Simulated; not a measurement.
in.yaml

```yaml
crystal:
  periodic: [false, false, false]
  atoms:
    - {symbol: Ga, position_ang: [0.000000, 0.000000, 0.000000]}
    - {symbol: As, position_ang: [0.000000, 0.000000, 2.830000]}
basis:
  gaussian: {orbitals: cc-pVDZ}
total_charge: 1
magnetization: {spin_polarized: false, initial_magnetization: 1}
correlation: {active_space: {ras: {orbitals: [3, 1, 22], electrons: 7, max_holes: 2, max_particles: 2}, fixed_orbitals: true}}
```

```sh
$ dft run in.yaml --threads 1 --pin off --events-out ev --progress --plain --max-ram 2393MiB
```

Roughly how long does this take on 1 thread of Arm Neoverse V2, shared host, and how much host memory?

7 s wall and 0.18 GiB.

```
650 factors; integrals over basis functions are off by at most 8.6e-4 eV
mean field evaluation 1: about -113117.7094 eV, gradient 1.5e1 eV
mean field evaluation 2: about -113117.7105 eV, gradient 1.5e1 eV
mean field evaluation 4: about -113119.3209 eV, gradient 4.3e0 eV
mean field evaluation 8: about -113119.7234 eV, gradient 1.1e-1 eV
mean field evaluation 16: about -113119.9612 eV, gradient 8.5e-1 eV
mean field evaluation 32: about -113119.3697 eV, gradient 9.5e-7 eV
mean field evaluation 64: about -113119.3697 eV, gradient 1.4e-6 eV
mean field evaluation 96: about -113120.1820 eV, gradient 8.0e-1 eV
mean field evaluation 128: about -113119.3697 eV, gradient 2.9e-4 eV
mean field evaluation 160: about -113120.2084 eV, gradient 1.2e-6 eV
mean field -113120.20836276 eV, -4157.0909817004 hartree, gradient 1.2e-6 eV, S^2 0.750000; 17 other end points of the search recorded, 0 dependent functions left out
reference -113120.20836276 eV, -4157.0909817004 hartree; 32, 31 occupied and 22, 23 virtual orbitals, 650 factors
state -113123.44863169 eV, -4157.2100593873 hartree
Total energy: -113123.44863169 eV, -4157.2100593873 hartree
```
